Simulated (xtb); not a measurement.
xtb input (GFN-FF):

```bash
xtb mol.xyz --gfnff --opt tight --chrg 0 --uhf 0
```
mol.xyz:
```
4

Al    -0.00000000     0.00000000    -0.00000000
Cl    -0.00589674     2.07624780     0.02827792
Cl     1.80113704    -1.03281539    -0.02893206
Cl    -1.79524030    -1.04343241     0.00065414
```

Output:

```
           -------------------------------------------------
          |                Calculation Setup                |
           -------------------------------------------------

          ==================== Thresholds ====================
          CN  :   150.00000
          rep :   500.00000
          disp:  2500.00000
          HB1 :   250.00000
          HB2 :   450.00000

          Pauling EN used:
          Z :13  EN :  1.61
          Z :17  EN :  3.16
          electric field strengths (au): 0.000

           -------------------------------------------------
          |           Force Field Initialization            |
           -------------------------------------------------

          distances ...
          ----------------------------------------
          generating topology and atomic info file ...
          pair mat ...
          computing topology distances matrix with Floyd-Warshall algo ...
          making topology EEQ charges ...
          #fragments for EEQ constrain: 1
          ----------------------------------------
          generating topology and atomic info file ...
          pair mat ...
          computing topology distances matrix with Floyd-Warshall algo ...
          making topology EEQ charges ...
          #fragments for EEQ constrain: 1
          rings ...
          # BATM   0
          # H in HB   0
          doing iterative Hueckel for 3 subsystem(s) ...

  atom   neighbors  erfCN metchar sp-hybrid imet pi  qest     coordinates
    1  Al      3    2.79   0.01         2    1    0   0.229   -0.000000    0.000000   -0.000000
    2  Cl      1    0.98   0.00         0    0    0  -0.076   -0.011143    3.923540    0.053438
    3  Cl      1    0.98   0.00         0    0    0  -0.076    3.403656   -1.951738   -0.054674
    4  Cl      1    0.98   0.00         0    0    0  -0.076   -3.392512   -1.971801    0.001236

          #atoms :   4
          #bonds :   3
          #angl  :   3
          #tors  :   0
          #nmol  :   1
          #optfrag :   1
           -------------------------------------------------
          |                   G F N - F F                   |
          |          A general generic force-field          |
          |                  Version 1.0.3                  |
           -------------------------------------------------
          Number of HB bonds (bound hydrogen)     0
          Number of HB bonds (unbound hydrogen)   0
          Number of XB bonds                      0

 E+G (total)                   0 d,  0 h,  0 min,  0.000 sec
[...]
   gradient norm :     0.0000000 Eh/α   predicted    -0.7768753E-10 ( -33.13%)
   displ. norm   :     0.0000001 α      lambda        0.3560134E-09
   maximum displ.:     0.0000001 α      in ANC's #4, #3, #2, ...

   *** GEOMETRY OPTIMIZATION CONVERGED AFTER 6 ITERATIONS ***

------------------------------------------------------------------------
 total energy gain   :        -0.0061889 Eh       -3.8836 kcal/mol
 total RMSD          :         0.1677708 a0        0.0888 Å
 total power (kW/mol):        -2.7081486 (step)********** (real)
------------------------------------------------------------------------

 ANCopt (total)                0 d,  0 h,  0 min,  0.001 sec
 optimizer setup                ...        0 min,  0.000 sec ( 12.509%)
 model hessian                  ...        0 min,  0.000 sec ( 10.248%)
 ANC generation                 ...        0 min,  0.000 sec ( 10.492%)
 coordinate transformation      ...        0 min,  0.000 sec (  2.874%)
 single point calculation       ...        0 min,  0.000 sec ( 12.244%)
 optimization log               ...        0 min,  0.000 sec ( 12.211%)
 hessian update                 ...        0 min,  0.000 sec (  1.079%)
 rational function              ...        0 min,  0.000 sec ( 16.430%)

================
 final structure:
================
4
 xtb: 6.7.1 (edcfbbe)
Al          -0.00000000044479       -0.00000000017519        0.00000000000130
Cl          -0.00618786687303        2.17875277794642        0.02967400943512
Cl           1.89005971783217       -1.08380579892115       -0.03036044454141
Cl          -1.88387185051435       -1.09494697885008        0.00068643510499

 Bond Distances (Angstroems)
 ---------------------------
Al1-Cl2=2.1790       Al1-Cl3=2.1790       Al1-Cl4=2.1790       Cl2-Al1=2.1790       Cl3-Al1=2.1790       Cl4-Al1=2.1790
 Cl Al Rav=2.1790 sigma=0.0000  Rmin=2.1790  Rmax=2.1790     3

 selected bond angles (degree)
 --------------------
Cl3-Al1-Cl2=120.00             Cl4-Al1-Cl2=120.00             Cl4-Al1-Cl3=120.00

 selected dihedral angles (degree)
 ---------------------------------

           -------------------------------------------------
          |                Final Singlepoint                |
           -------------------------------------------------
         :::::::::::::::::::::::::::::::::::::::::::::::::::::
         ::                     SUMMARY                     ::
         :::::::::::::::::::::::::::::::::::::::::::::::::::::
         :: total energy              -0.175684198996 Eh    ::
         :: gradient norm              0.000000014710 Eh/a0 ::
         ::.................................................::
         :: bond energy               -0.171761772106 Eh    ::
         :: angle energy               0.000000000000 Eh    ::
         :: torsion energy             0.000000000000 Eh    ::
         :: repulsion energy           0.013890759770 Eh    ::
         :: electrostat energy        -0.015423967161 Eh    ::
         :: dispersion energy         -0.002389219499 Eh    ::
         :: HB energy                  0.000000000000 Eh    ::
         :: XB energy                  0.000000000000 Eh    ::
         :: bonded atm energy          0.000000000000 Eh    ::
         :: external energy            0.000000000000 Eh    ::
         :: add. restraining           0.000000000000 Eh    ::
         :: total charge              -0.000000000000 e     ::
         :::::::::::::::::::::::::::::::::::::::::::::::::::::

           -------------------------------------------------
          |                Property Printout                |
           -------------------------------------------------

molecular dipole:
                 x           y           z       tot (Debye)
 q only:       -0.000      -0.000       0.000       0.000
           -------------------------------------------------
          |                Geometry Summary                 |
           -------------------------------------------------

      molecular mass/u    :      133.3403513
   center of mass at/Å    :        0.0000000       0.0000000      -0.0000000
  moments of inertia/u·Å² :        0.2524896E+03   0.2524896E+03   0.5049792E+03
rotational constants/cm⁻¹ :        0.6676564E-01   0.6676564E-01   0.3338282E-01

 * 3 selected distances

     #   Z          #   Z                                           value/Å
     1  13 Al       2  17 Cl                                      2.1789638
     1  13 Al       3  17 Cl                                      2.1789638 (min)
     1  13 Al       4  17 Cl                                      2.1789638 (max)

 * 1 distinct bonds (by element types)

   Z      Z             #   av. dist./Å        max./Å        min./Å
  13 Al  17 Cl          3     2.1789638     2.1789638     2.1789638

optimized geometry written to: xtbopt.xyz

           -------------------------------------------------
          | TOTAL ENERGY               -0.175684198996 Eh   |
          | GRADIENT NORM               0.000000014710 Eh/α |
           -------------------------------------------------
########################################################################
[WARNING] Runtime exception occurred
-1- gfnff_setup: Could not read topology file.
########################################################################

------------------------------------------------------------------------
------------------------------------------------------------------------
 total:
 SCF:
Note: The following floating-point exceptions are signalling: IEEE_UNDERFLOW_FLAG IEEE_DENORMAL
normal termination of xtb
 ANC optimizer:
```
